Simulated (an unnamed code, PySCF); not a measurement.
Wanted: the gas-phase enthalpy of formation of NC1CC1 at 298 K. Reaction (SMILES): NC1CC1 + 4 C (CH4) -> 3 CC (C2H6) [ethane] + CN (CH5N); bond separation energy.

Each molecule is optimised on its own at B3LYP-D3(BJ)/def2-TZVP (unnamed code), one conformer each, not searched for the lowest. Correlated levels leave the core frozen unless marked. Open shells are spin-unrestricted. No spin-orbit coupling. No relativistic terms. CBS(X,Y): correlation extrapolated as X^-3; Hartree-Fock from the larger set. The bracket is a focal-point correction in the basis named. Thermal terms are rigid-rotor harmonic-oscillator values from B3LYP-D3(BJ) frequencies (PySCF) at 298.15 K and 1 atm. 1 Eh = 627.5095 kcal/mol. PBE is always shown; the other two functionals were drawn at random. The atomisation route leaves out scalar relativity and anharmonic zero-point terms, the atoms' spin-orbit terms, and in the frozen-core level the core correlation. Atomic data: G2/97 table in ASE.

Tabulated enthalpies of formation of the partners: C (CH4) -17.8 kcal/mol, ATcT 1.112; CC (C2H6) -20.0 kcal/mol, ATcT 1.112; CN (CH5N) -5.0 kcal/mol, ATcT 1.112. G2/97 and CRC values are older and not checked against later work.

| level | computed ΔH of the reaction (kcal/mol) | ΔHf by atomisation and measured atoms (kcal/mol) |
|---|---|---|
| PBE/def2-TZVPD (unnamed code) | -11.5 | -3.9 |
| B3LYP-D3(BJ)/def2-TZVPD (unnamed code + dftd3) | -13.4 | 16.4 |
| PBE0-D4/def2-TZVPD (unnamed code + dftd4) | -13.3 | 9.5 |
| RI-MP2/CBS(cc-pVTZ,cc-pVQZ)+[CCSD(T)-MP2]/cc-pVTZ (unnamed code) | -13.0 | 19.7 |

Task: Derive ΔHf from the reaction at each level, and compare how far the levels part by the two routes.

Result: 
The partners sum to 6.2 kcal/mol (products minus other reactants), so ΔHf = (6.2 - ΔH):
- PBE/def2-TZVPD: 17.7; errors -0.7 by the reaction, -22.3 by atomisation
- B3LYP-D3(BJ)/def2-TZVPD: 19.6; errors +1.2 by the reaction, -2.0 by atomisation
- PBE0-D4/def2-TZVPD: 19.5; errors +1.1 by the reaction, -8.9 by atomisation
- RI-MP2/CBS(cc-pVTZ,cc-pVQZ)+[CCSD(T)-MP2]/cc-pVTZ: 19.2; errors +0.8 by the reaction, +1.3 by atomisation
All levels span 1.9 kcal/mol by the reaction and 23.6 by atomisation; without PBE they span 0.4 and 10.2. The errors are against the measured 18.4 kcal/mol (CRC Handbook).
